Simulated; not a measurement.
Born–Oppenheimer molecular dynamics of BH$_{8}$NSi (11 atoms, charge 0, multiplicity 1). It starts at the highest image of a converged band. Of that band: Neighbouring images differ by up to 2.1 eV, so the band resolves the path poorly. A vibrational analysis at the climbing image gives one clearly imaginary mode, 1499i cm⁻¹: a first-order saddle point.

All numbers below come from RKS B3LYP-D4/6-31G* in the program.

| Property | Result |
| --- | --- |
| ensemble | NVE (velocity Verlet) |
| time step | 0.5 fs |
| steps asked | 200 |
| starting velocities drawn for | 100 K |
| seed | 11049 |

First frame:

```xyz
11
Properties=species:S:1:pos:R:3
B -0.250 0.219 0.541
N 0.365 -0.305 1.897
H -0.247 -0.780 2.547
H 1.308 -0.670 1.883
H 0.485 0.132 -0.402
H -1.416 -0.021 0.397
Si -0.396 2.462 0.625
H -0.982 2.598 -0.735
H -1.341 3.076 1.603
H 0.869 3.255 0.669
H 0.147 1.009 1.621
```

Task: What does the run give?

Result: All steps were run.

```yaml
steps_done: 200
time_covered: 100 fs
mean_temperature_over_the_second_half: 860 K
spread_of_the_potential_energy_over_the_second_half: 19.4 meV per atom
mean_potential_energy_of_the_second_half_above_the_start: -80.5 meV per atom
```

The conserved energy stayed within 0.47 meV per atom of its start (net change -0.14 meV per atom), so the integration is sound. The kinetic energy rose, since the run started high on the potential surface and went downhill. A run of 0.1 ps of so small a system gives no equilibrium averages. The orbitals stay closed-shell, which can raise the energy where a bond breaks towards radicals; this wasn't checked here.

Task: What happens to the structure?

Result: Between its relaxed ends the band would form B1–Si7, N2–H11 and break Si7–H11. These pairs go: B1–Si7 2.25 → 1.83 Å, N2–H11 1.36 → 0.97 Å, Si7–H11 1.84 → 3.43 Å. In the last frame they stand as after the step (other bonds may differ from the relaxed reactants and products). Also parted: B1–H11 1.39 → 2.43 Å. It ends as one piece, BH8NSi. Pairs count as bonded within 1.25 times the sum of covalent radii (0.12 Å more for H–H). Another seed would give other details.

Task: How do temperature and energy run in time?

Result: 
```
time (fs)  T (K)  potential energy less start (eV)  conserved less start (meV/atom)
        0    100                             0.000                             0.00
        8    464                            -0.424                            -0.07
       16    993                            -1.039                             0.04
       24    918                            -0.954                            -0.14
       32    645                            -0.639                            -0.37
       40    535                            -0.503                             0.19
       48    890                            -0.923                            -0.33
       56    830                            -0.849                             0.02
       64    583                            -0.562                             0.08
       72    956                            -0.999                            -0.31
       80    796                            -0.809                             0.07
       88   1079                            -1.141                            -0.23
       96    741                            -0.747                            -0.11
```

Run time: 8.3 min on 1 thread of Arm Neoverse V1, with other jobs on the host, peak memory 0.12 GiB.
